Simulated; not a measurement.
`C#CC(=O)OC` and `COC(=O)OC` differ in one atom or group.

PBE0-D4/def2-TZVP geometries, multiplicity 1.

```tsv
property	`C#CC(=O)OC`
size of the dipole moment (PBE/def2-TZVPP) / D	1.82
HOMO energy (PBE0/def2-TZVPP) / eV	-8.31
HOMO–LUMO gap (PBE0/def2-TZVPP) / eV	6.99
HOMO–LUMO gap (PBE/def2-TZVPP) / eV	4.44
HOMO energy (B3LYP/def2-TZVPP) / eV	-8.04
LUMO energy (PBE/def2-TZVPP) / eV	-2.28
```

Task: What does the change do to each property? (Best estimate.)

Result: The calculation gave: 
```tsv
property	`COC(=O)OC`	shift
size of the dipole moment (PBE/def2-TZVPP) / D	0.49	-1.33
HOMO energy (PBE0/def2-TZVPP) / eV	-8.43	-0.12
HOMO–LUMO gap (PBE0/def2-TZVPP) / eV	9.64	2.65
HOMO–LUMO gap (PBE/def2-TZVPP) / eV	6.69	2.25
HOMO energy (B3LYP/def2-TZVPP) / eV	-8.16	-0.12
LUMO energy (PBE/def2-TZVPP) / eV	0.03	2.31
```

With PBE0 the HOMO falls by 0.12 eV and the LUMO rises by 2.53 eV, so the gap widens by about 2.65 eV. PBE moves the HOMO by 0.05 eV and ωB97M-V by -0.24 eV. The zero-point energy changes by 63.7 kJ/mol with +6 modes. Dipoles are sizes alone; their direction can turn.

B3LYP here is the variant with VWN-RPA as its local correlation; programs differ in this.

Positive LUMOs are unbound, so they and the gaps depend on the basis.

Wall times of runs on species here (10 to 12 atoms): PBE0-D4/def2-TZVPP single point (2 runs), 1.3 to 1.4 s each; B97M-V/def2-TZVPP single point (2 runs), 3 to 3.5 s each; PBE0-D4/def2-TZVP relaxation (2 runs), 13 to 16 s each; PBE0-D4/def2-TZVP vibrational analysis (2 runs), 74 to 91 s each. They ran on 4 threads of AMD EPYC 9R45 or Intel Xeon Platinum 8488C. The hosts were shared, and the program was a development build.
